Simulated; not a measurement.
Born–Oppenheimer molecular dynamics of C$_{3}$H$_{7}$FN$_{2}$ (13 atoms, charge 0, multiplicity 1). It goes on from the last frame of an earlier run, with new velocities.

Theory: RKS PBE0/STO-3G.

- ensemble: NVE (velocity Verlet)
- time step: 0.5 fs
- steps asked: 306
- starting velocities drawn for: 1000 K
- seed: 814743

First frame:

```xyz
13
Properties=species:S:1:pos:R:3
C -0.098 -1.431 -1.438
N 0.256 -0.246 -1.176
C -0.206 0.217 0.239
C 1.059 0.302 1.198
N -0.793 1.594 0.285
F -1.155 -0.659 0.689
H -0.594 -2.137 -0.716
H 0.129 -1.822 -2.476
H 0.713 0.404 2.224
H 1.653 1.160 0.916
H 1.757 -0.516 1.107
H 0.041 2.245 0.099
H -1.414 1.756 -0.565
```

Problem. How far do the bonds stretch over the last three quarters of this one trajectory? (Pairs bonded in most of those frames.)

Solution. 
```json
{"bond": "C1–N2", "mean (Å)": "1.306", "spread (Å)": "0.022", "shortest": "1.25", "longest": "1.35"}
{"bond": "C1–H7", "mean (Å)": "1.117", "spread (Å)": "0.045", "shortest": "1.04", "longest": "1.19"}
{"bond": "C1–H8", "mean (Å)": "1.107", "spread (Å)": "0.027", "shortest": "1.05", "longest": "1.17"}
{"bond": "N2–C3", "mean (Å)": "1.555", "spread (Å)": "0.039", "shortest": "1.47", "longest": "1.65"}
{"bond": "C3–C4", "mean (Å)": "1.571", "spread (Å)": "0.040", "shortest": "1.48", "longest": "1.64"}
{"bond": "C3–N5", "mean (Å)": "1.527", "spread (Å)": "0.031", "shortest": "1.46", "longest": "1.59"}
{"bond": "C3–F6", "mean (Å)": "1.397", "spread (Å)": "0.038", "shortest": "1.33", "longest": "1.46"}
{"bond": "C4–H9", "mean (Å)": "1.102", "spread (Å)": "0.043", "shortest": "1.02", "longest": "1.19"}
{"bond": "C4–H10", "mean (Å)": "1.105", "spread (Å)": "0.048", "shortest": "1.01", "longest": "1.20"}
{"bond": "C4–H11", "mean (Å)": "1.101", "spread (Å)": "0.019", "shortest": "1.07", "longest": "1.13"}
{"bond": "N5–H12", "mean (Å)": "1.061", "spread (Å)": "0.030", "shortest": "0.99", "longest": "1.13"}
{"bond": "N5–H13", "mean (Å)": "1.066", "spread (Å)": "0.044", "shortest": "0.98", "longest": "1.14"}
```

Mean temperature of the second half: 609 K. The conserved energy stayed within 0.77 meV per atom of its start (net change 0.72 meV per atom), so the integration is sound. A run of 0.15 ps of so small a system gives no equilibrium averages. Limits of this set-up: minimal basis.

Run time: 14 min on 1 CPU thread of a shared host.
